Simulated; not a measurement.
# Nudged elastic band run: CH$_{5}$ClSi

Input file:

```yaml
crystal:
  periodic: [false, false, false]
  atoms:
    - { symbol: Si, position_ang: [-0.442968, -2.048028, -0.700854] }
    - { symbol: Cl, position_ang: [1.265436, -2.787313, 0.264791] }
    - { symbol: H, position_ang: [-0.380513, 0.869989, -0.926487] }
    - { symbol: C, position_ang: [0.069847, 1.304094, -0.028125] }
    - { symbol: H, position_ang: [-1.180414, -1.702899, 0.58623] }
    - { symbol: H, position_ang: [0.808111, 0.622151, 0.402525] }
    - { symbol: H, position_ang: [-0.708888, 1.507714, 0.70856] }
    - { symbol: H, position_ang: [0.56929, 2.234393, -0.306541] }
basis:
  gaussian: { orbitals: "6-31G*" }
hamiltonian:
  xc: cam_b3lyp
neb:
  order_check: false
  images: 7
  f_tol: 0.05
  max_iterations: 60
  final_atoms:
    - { symbol: Si, position_ang: [-0.31088533, -0.73645346, -0.31009933] }
    - { symbol: Cl, position_ang: [1.33867929, -1.99060976, -0.44903622] }
    - { symbol: H, position_ang: [-0.88562551, -0.61772478, -1.66951145] }
    - { symbol: C, position_ang: [0.21005542, 0.92498693, 0.35797174] }
    - { symbol: H, position_ang: [-1.28900667, -1.39965603, 0.58188184] }
    - { symbol: H, position_ang: [0.66334013, 0.82942317, 1.34855704] }
    - { symbol: H, position_ang: [-0.66109203, 1.58338932, 0.44498249] }
    - { symbol: H, position_ang: [0.9344357, 1.40674561, -0.30464711] }
  initial_path:
    images:
      - { positions_ang: [[-0.442968, -2.048028, -0.700854], [1.265436, -2.787313, 0.264791], [-0.380513, 0.869989, -0.926487], [0.069847, 1.304094, -0.028125], [-1.180414, -1.702899, 0.58623], [0.808111, 0.622151, 0.402525], [-0.708888, 1.507714, 0.70856], [0.56929, 2.234393, -0.306541]] }
      - { positions_ang: [[-0.45181549, -1.84638235, -0.673749], [1.27558828, -2.61517897, 0.19422742], [-0.35095325, 0.70975567, -0.96236888], [0.0765845, 1.20678946, 0.00071394], [-1.19939487, -1.59704467, 0.59974137], [0.81668398, 0.58681163, 0.48516239], [-0.72738634, 1.43588221, 0.68979674], [0.56059419, 2.11946802, -0.33342498]] }
      - { positions_ang: [[-0.46066299, -1.64473669, -0.646644], [1.28574057, -2.44304494, 0.12366385], [-0.3213935, 0.54952235, -0.99825076], [0.08332201, 1.10948491, 0.02955288], [-1.21837574, -1.49119034, 0.61325273], [0.82525696, 0.55147226, 0.56779977], [-0.74588468, 1.36405042, 0.67103348], [0.55189837, 2.00454304, -0.36030896]] }
      - { positions_ang: [[-0.46951048, -1.44309104, -0.61953899], [1.29589285, -2.27091092, 0.05310027], [-0.29183375, 0.38928902, -1.03413263], [0.09005951, 1.01218037, 0.05839181], [-1.23735661, -1.38533601, 0.6267641], [0.83382994, 0.51613289, 0.65043716], [-0.76438302, 1.29221863, 0.65227021], [0.54320256, 1.88961806, -0.38719293]] }
      - { positions_ang: [[-0.47835798, -1.24144539, -0.59243399], [1.30604513, -2.09877689, -0.0174633], [-0.262274, 0.2290557, -1.07001451], [0.09679701, 0.91487583, 0.08723075], [-1.25633748, -1.27948168, 0.64027547], [0.84240292, 0.48079352, 0.73307455], [-0.78288135, 1.22038683, 0.63350695], [0.53450674, 1.77469308, -0.41407691]] }
      - { positions_ang: [[-0.43648982, -1.11519741, -0.52185032], [1.31420367, -2.07173511, -0.12535653], [-0.41811188, 0.01736058, -1.21988875], [0.12511161, 0.9174036, 0.154916], [-1.26450478, -1.30952527, 0.62567706], [0.79763723, 0.56795093, 0.88694517], [-0.75243402, 1.31113746, 0.58637584], [0.63448898, 1.68270621, -0.38671946]] }
      - { positions_ang: [[-0.39462166, -0.98894943, -0.45126666], [1.32236221, -2.04469332, -0.23324976], [-0.57394976, -0.19433454, -1.36976298], [0.15342622, 0.91993138, 0.22260125], [-1.27267207, -1.33956886, 0.61107865], [0.75287153, 0.65510834, 1.04081579], [-0.72198669, 1.40188808, 0.53924472], [0.73447122, 1.59071934, -0.35936201]] }
      - { positions_ang: [[-0.3527535, -0.86270144, -0.38068299], [1.33052075, -2.01765154, -0.34114299], [-0.72978763, -0.40602966, -1.51963721], [0.18174082, 0.92245916, 0.29028649], [-1.28083937, -1.36961244, 0.59648024], [0.70810583, 0.74226576, 1.19468642], [-0.69153936, 1.4926387, 0.49211361], [0.83445346, 1.49873247, -0.33200456]] }
      - { positions_ang: [[-0.31088533, -0.73645346, -0.31009933], [1.33867929, -1.99060976, -0.44903622], [-0.88562551, -0.61772478, -1.66951145], [0.21005542, 0.92498693, 0.35797174], [-1.28900667, -1.39965603, 0.58188184], [0.66334013, 0.82942317, 1.34855704], [-0.66109203, 1.58338932, 0.44498249], [0.9344357, 1.40674561, -0.30464711]] }
```

Command:

```bash
$ dft run input.yaml --threads 2 --pin off --max-ram 3072MiB --backend cpu --events-out ev --progress --plain --runs-dir out
```

Output, in part (warnings, iteration lines, the closing report on the highest movable image, with atoms numbered from 0):

```
NEB end point (image 0): max|allowed force component| = 1.990e-2 eV/Å (the criterion of neb.relax_end_points is 1.000e-2)
NEB end point (image 8): max|allowed force component| = 6.360e-3 eV/Å (the criterion of neb.relax_end_points is 1.000e-2)
NEB iter   1: max|band force component| = 6.638e0 eV/Å  barrier→ = 1.9657 eV  barrier← = 3.8465 eV  Δτ_max = 0.2000 Å  (220 SCF iters)
NEB iter   2: max|band force component| = 2.629e0 eV/Å  barrier→ = 1.3432 eV  barrier← = 3.2240 eV  Δτ_max = 0.1342 Å  (202 SCF iters)
NEB iter   3: max|band force component| = 1.330e0 eV/Å  barrier→ = 1.4657 eV  barrier← = 3.3465 eV  Δτ_max = 0.0634 Å  (201 SCF iters)
NEB iter   4: max|band force component| = 1.145e0 eV/Å  barrier→ = 1.4129 eV  barrier← = 3.2937 eV  CI = image 4  Δτ_max = 0.1448 Å  (196 SCF iters)
NEB iter   5: max|band force component| = 8.399e-1 eV/Å  barrier→ = 1.5825 eV  barrier← = 3.4633 eV  CI = image 4  Δτ_max = 0.1063 Å  (199 SCF iters)
NEB iter   6: max|band force component| = 3.052e-1 eV/Å  barrier→ = 1.5910 eV  barrier← = 3.4717 eV  CI = image 4  Δτ_max = 0.0367 Å  (190 SCF iters)
NEB iter   7: max|band force component| = 1.408e-1 eV/Å  barrier→ = 1.5879 eV  barrier← = 3.4687 eV  CI = image 4  Δτ_max = 0.0606 Å  (180 SCF iters)
NEB iter   8: max|band force component| = 1.115e-1 eV/Å  barrier→ = 1.5862 eV  barrier← = 3.4669 eV  CI = image 4  Δτ_max = 0.0229 Å  (191 SCF iters)
NEB iter   9: max|band force component| = 3.306e-2 eV/Å  barrier→ = 1.5860 eV  barrier← = 3.4668 eV  CI = image 4  Δτ_max = 0.0000 Å  (340 SCF iters)
Total energy: -21515.67512459 eV, -790.6864769803 hartree
Atom 0 at    -0.454991    -1.165516    -0.545928 Å, force     0.006219     0.007282     0.003123 eV/Å
Atom 1 at     1.403570    -2.056185    -0.210447 Å, force    -0.001176    -0.001940    -0.000200 eV/Å
Atom 2 at    -0.382563     0.194727    -1.169076 Å, force    -0.007338    -0.002592     0.000760 eV/Å
Atom 3 at     0.091969     0.863694     0.171940 Å, force     0.009168    -0.002153    -0.021991 eV/Å
Atom 4 at    -1.242954    -1.266843     0.699345 Å, force     0.002426     0.000909    -0.004796 eV/Å
Atom 5 at     0.730700     0.541083     0.995129 Å, force    -0.009162     0.005009     0.009830 eV/Å
Atom 6 at    -0.810168     1.357245     0.533872 Å, force     0.002390    -0.000028     0.010772 eV/Å
Atom 7 at     0.664337     1.531897    -0.474738 Å, force    -0.002527    -0.006486     0.002503 eV/Å
Dipole moment:    -0.248158     0.444869     0.091312 e Å
```

The forces met the threshold. Neighbouring images differ by up to 1.6 eV, so the band resolves the path poorly. A vibrational analysis at the climbing image gives one clearly imaginary mode, 1361i cm⁻¹: a first-order saddle point. The orbitals stay closed-shell, which can raise the energy where a bond breaks towards radicals; this wasn't checked here.

Final band (atoms are numbered from 1 in the order of the input):

```
image  path coordinate (Å)  energy (eV)  H3–C4 (Å)  Si1–H3 (Å)  Si1–C4 (Å)
    0                 0.00         0.00       1.09        2.93        3.46
    1                 0.58         0.00       1.10        2.71        3.37
    2                 1.15         0.05       1.10        2.29        3.05
    3                 1.73         0.36       1.15        1.82        2.59
    4                 2.30         1.59       1.57        1.50        2.22
    5                 2.74         0.32       1.92        1.43        1.95
    6                 3.18        -1.31       2.32        1.46        1.84
    7                 3.62        -1.85       2.68        1.48        1.85
    8                 4.05        -1.88       2.77        1.48        1.86
```

Run time: 67 s on 2 threads of Intel(R) Xeon(R) 6975P-C (Granite Rapids), on a shared host, peak memory 0.15 GiB.
